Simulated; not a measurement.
Bonds to the group Y in football cage [(HSn)11(YSn)O14(OH)6]2+, six-coordinate site. Isolated molecules, 0 K electronic values unless said otherwise. Each species was relaxed from one start; no search for lower structures was made at this level. In the def2 sets, heavy atoms carry core potentials. Quantity: electronic energy of homolysis of the metal–ligand bond (relaxed doublet parts, no counterpoise, zero-point or spin–orbit term). Level 1: PBE-D3(BJ)/def2-SVP. Level 2: PBE0-D3(BJ)/def2-SVP // PBE-D3(BJ)/def2-SVP. In def2-SVP the basis set superposition error makes bonds too strong.

```csv
case,level 1 (kcal/mol),level 2 (kcal/mol)
"allyl: football cage [(HSn)11(allylSn)O14(OH)6]2+, six-coordinate site",55.9,58.5
"trifluoromethyl: football cage [(HSn)11(trifluoromethylSn)O14(OH)6]2+, six-coordinate site",61.1,63.4
"tert-butyl: football cage [(HSn)11(tert-butylSn)O14(OH)6]2+, six-coordinate site",63.3,withheld
"benzyl: football cage [(HSn)11(benzylSn)O14(OH)6]2+, six-coordinate site",63.4,67.2
"methyl: football cage [(HSn)11(methylSn)O14(OH)6]2+, six-coordinate site",70.9,74.0
"vinyl: football cage [(HSn)11(vinylSn)O14(OH)6]2+, six-coordinate site",75.9,79.4
```

**Question.** Fit level 2 = a + b·x to the 5 complete rows by least squares, with x = level 1 in kcal/mol. Give a, b and the rms residual, and predict the withheld value.

**Answer.** Means of the 5 rows: x̄ = 65.44, ȳ = 68.5 kcal/mol. Σ(x − x̄)² = 253.23 and Σ(x − x̄)(y − ȳ) = 264.23, so b = 1.043 and a = ȳ − b·x̄ = 0.25 kcal/mol. The rms residual is 0.46 kcal/mol. At x = 63.3 the line gives 66.3 kcal/mol. The run for tert-butyl: football cage [(HSn)11(tert-butylSn)O14(OH)6]2+, six-coordinate site gave 65.6 kcal/mol, so the line is off by 0.7 kcal/mol, within twice the rms residual.

Codes: unnamed code.
